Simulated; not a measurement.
# C2H4F2: the cost of one run

The runs use an electronic-structure code, Gaussian basis; PBE0-D4, def2-SVP first, then def2-TZVP.

114 further runs of the same task are left out: 114 set aside as unsound or not needed.

## Step 1: Where the work starts

The guess: 8 atoms, charge 0, spin multiplicity 1.

Atoms are counted from 1 here; the program's logs count them from 0.

Bond lengths: C2–H3 1.081 Å, C2–F4 1.305 Å, C2–C5 1.401 Å, C5–H6 1.081 Å, C5–H7 1.083 Å, C5–H8 1.214 Å. Angles: H3–C2–F4 113.6°, H3–C2–C5 125.5°, F4–C2–C5 120.9°, C2–C5–H6 115.9°, C2–C5–H7 116.2°, C2–C5–H8 94.0°, H6–C5–H7 115.7°, H6–C5–H8 104.2°, H7–C5–H8 107.0°.

Coordinates:

```xyz
8
charge 0, multiplicity 1
F    -1.1775   -1.2856    0.8216
C     0.3878   -0.3714   -0.6004
H     1.0543   -1.1940   -0.3823
F    -0.2053   -0.4728   -1.7589
C     0.1250    0.7100    0.2514
H     0.8980    0.9430    0.9709
H    -0.3714    1.5615   -0.1972
H    -0.7108    0.1093    0.8949
```

Distances that are to change: F1–H8 1.47 Å, F1–C2 2.30 Å, C5–H8 1.21 Å.

## Step 2: Relaxing the guess with the reacting distances held

File hold/in.yaml:

```yaml
crystal:
  periodic: [false, false, false]
  atoms:
    - {symbol: F, position_ang: [-1.177500, -1.285600, 0.821600]}
    - {symbol: C, position_ang: [0.387800, -0.371400, -0.600400]}
    - {symbol: H, position_ang: [1.054300, -1.194000, -0.382300]}
    - {symbol: F, position_ang: [-0.205300, -0.472800, -1.758900]}
    - {symbol: C, position_ang: [0.125000, 0.710000, 0.251400]}
    - {symbol: H, position_ang: [0.898000, 0.943000, 0.970900]}
    - {symbol: H, position_ang: [-0.371400, 1.561500, -0.197200]}
    - {symbol: H, position_ang: [-0.710800, 0.109300, 0.894900]}
basis:
  gaussian: {orbitals: def2-SVP}
hamiltonian: {xc: pbe0, dispersion: d4}
relax: {f_tol: 0.04, max_steps: 150, escape_saddle: false, constraints: [{distance: [0, 7]}, {distance: [0, 1]}, {distance: [4, 7]}]}
```

Launch:

```console
dft run in.yaml --threads 2 --pin off --events-out ev --progress --plain --max-ram 4352MiB
```

**Question.** How long does this run take on 2 threads of Intel Xeon Platinum 8259CL at 2.50GHz, shared host?

About 10 s.
